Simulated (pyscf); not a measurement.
Optimised with ωB97X-D3(BJ)/def2-SVP in PySCF.

Problem. Estimate the classical barrier height and the reaction energy of H₂ (SMILES [H][H]) + H₂C=CH–CH=CH₂ (SMILES C=CC=C) → H₃C–CH=CH–CH₃ (SMILES CC=CC) at ωB97M-D3(BJ)/def2-TZVP. The step runs on the singlet surface, breaks H–H and forms C–H, C–H; take the separated reactants as zero.

Solution. ΔE‡ = 226.6 kJ/mol, ΔE = -157.4 kJ/mol. Zero-point energy shifts the barrier by +13.2 kJ/mol. It is a concerted 1,4-addition of H₂ to the two end carbons of the diene, giving trans-2-butene, with an imaginary mode of 1741i cm⁻¹. This is the saddle that the search found; another between the same sides may lie lower.
